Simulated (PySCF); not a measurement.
# H2NO (SMILES N[O]): UM06-2X/STO-3G

Aim: the vertical ionisation energy of H2NO at UM06-2X/STO-3G, from 2 runs. Input form: a Python script.

The calculation is run with PySCF 2.14.0.

12 further runs of the same task are left out: 3 that didn't finish, 9 set aside as unsound or not needed.

## 1. The structure to begin with

H2NO: 4 atoms, total charge 0, spin state doublet. As SMILES, `N[O]`. Geometry: relaxed at GFN2-xTB.

Bond lengths: N1–O2 1.277 Å, N1–H3 1.017 Å, N1–H4 1.017 Å. Angles: O2–N1–H3 118.4°, O2–N1–H4 118.4°, H3–N1–H4 119.4°.

## 2. A single-point energy at UM06-2X/STO-3G

Input file calc.py:

```python
# N[O]
from pyscf import gto, dft

mol = gto.M(
    atom=[
    ('N', (-0.015110, 0.041110, -0.107550)),
    ('O', (0.804330, 0.357230, 0.819800)),
    ('H', (-0.968410, 0.390510, -0.050090)),
    ('H', (0.179190, -0.788850, -0.662160)),
],
    spin=1,
    verbose=3,
    charge=0,
    basis='sto-3g',
    max_memory=1860,
)

calc0 = dft.UKS(mol, xc='m06-2x')
calc0.grids.level = 5
calc0.conv_tol = 1e-10
calc0.kernel()
if not calc0.converged:
    calc0 = calc0.newton().run(calc0.mo_coeff, calc0.mo_occ)

e_final = calc0.e_tot
print(f'total energy: {e_final:.8f} hartree')
```

On the command line:

```console
$ OMP_NUM_THREADS=1 python calc.py
```

Log:

```text
WARN: HOMO -0.119021170673612 >= LUMO -0.119021170673613

converged SCF energy = -129.289290349764  <S^2> = 0.75080488  2S+1 = 2.0008047
total energy: -129.28929035 hartree
```

It took 3.9 s on 1 thread of Arm Neoverse V1, shared host; peak memory 0.18 GiB.

## 3. The singlet cation at the same level

Input file job.py:

```python
from pyscf import gto, dft

molecule = gto.Mole()
molecule.atom = '''
N     -0.015110     0.041110    -0.107550
O      0.804330     0.357230     0.819800
H     -0.968410     0.390510    -0.050090
H      0.179190    -0.788850    -0.662160
'''
molecule.verbose = 3
molecule.basis = 'sto-3g'
molecule.spin = 0
molecule.charge = 1
molecule.max_memory = 1860
molecule.build()

mf = dft.RKS(molecule, xc='m06-2x')
mf.grids.level = 5
mf.conv_tol = 1e-10
mf.kernel()
if not mf.converged:
    mf = mf.newton().run(mf.mo_coeff, mf.mo_occ)

etot = mf.e_tot
print('E = %.10f Eh' % etot)
```

On the command line:

```console
$ OMP_NUM_THREADS=1 python job.py
```

Log:

```text
converged SCF energy = -129.013967435872
E = -129.0139674359 Eh
```

It took 2.4 s on 1 thread of Arm Neoverse V1, shared host; peak memory 0.17 GiB.

## 4. What came out

Level: UM06-2X/STO-3G.

```
                                          quantity          value
                        doublet H2NO: total energy  -129.28929 Eh
                       doublet H2NO: dipole moment         2.12 D
  doublet H2NO: HOMO energy (highest over α and β)       -4.61 eV
   doublet H2NO: LUMO energy (lowest over α and β)        4.42 eV
                                doublet H2NO: ⟨S²⟩          0.751
                      singlet cation: total energy  -129.01397 Eh
                       singlet cation: HOMO energy      -18.77 eV
                       singlet cation: LUMO energy      -10.39 eV
                     singlet cation: HOMO–LUMO gap        8.37 eV
vertical ionisation energy (to the singlet cation)       7.492 eV
```

The vertical ionisation energy comes to 7.49 eV (173 kcal/mol). Only the singlet of the ionised species was computed; a triplet could lie lower. In a minimal basis such a difference can be off by several eV, whatever the method. Mulliken charges (doublet H2NO) run from -0.28 on N1 to +0.20 on H3; they depend strongly on the basis. Mulliken charges (singlet cation) run from -0.05 on N1 to +0.40 on H3.
